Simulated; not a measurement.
C$_{3}$H$_{8}$N, doublet, geometry from GFN2-xTB. Base run: MP2/6-31G.

Input for the program:
Input:
```yaml
crystal:
  periodic: [false, false, false]
  atoms:
    - {symbol: N, position_ang: [0.00107674, 0.05252662, 0.22290961]}
    - {symbol: C, position_ang: [-0.00119711, 1.43247889, 0.07940335]}
    - {symbol: C, position_ang: [1.20870810, -0.64841920, -0.12711140]}
    - {symbol: C, position_ang: [-1.20848741, -0.65112173, -0.11479853]}
    - {symbol: H, position_ang: [0.91995774, 1.93255837, 0.31358775]}
    - {symbol: H, position_ang: [-0.92103430, 1.93050006, 0.32296552]}
    - {symbol: H, position_ang: [1.30930264, -0.79359459, -1.21222697]}
    - {symbol: H, position_ang: [1.20646811, -1.62978335, 0.35106755]}
    - {symbol: H, position_ang: [2.06996861, -0.08568093, 0.22685824]}
    - {symbol: H, position_ang: [-1.31980642, -0.79653405, -1.19883464]}
    - {symbol: H, position_ang: [-2.06735332, -0.09030664, 0.24793320]}
    - {symbol: H, position_ang: [-1.19918176, -1.63247297, 0.36332161]}
basis:
  gaussian:
    orbitals: 6-31G
magnetization: {spin_polarized: true, initial_magnetization: 1}
correlation: {method: mp2}
```

Each row names what was changed in the base input (with any setting that the change needs).

```
change                         ΔE vs base (eV)  SCF-reference <S^2>
-----------------------------  ---------------  -------------------
base                                      0.00                0.760
charge = 1; multiplicity = 3              8.90                2.019
charge = -1; multiplicity = 1             3.11                0.000
charge = 0; multiplicity = 4        (withheld)           (withheld)
charge = 1; multiplicity = 1        (withheld)                0.000
charge = 2; multiplicity = 2             23.06                0.764
charge = 0; multiplicity = 6             20.72                8.770
```

Problem. What belongs in the gaps?

Solution. 
- charge = 0; multiplicity = 4, ΔE vs base (eV): 8.64
- charge = 0; multiplicity = 4, SCF-reference <S^2>: 3.771
- charge = 1; multiplicity = 1, ΔE vs base (eV): 5.43

All states are at the same geometry, so the differences are vertical. Another spin state of an ion may lie lower. Anions depend strongly on diffuse functions, and one that lies above the neutral species isn't bound at this level. A row whose <S^2> is well above S(S+1) is a mixture of spin states.
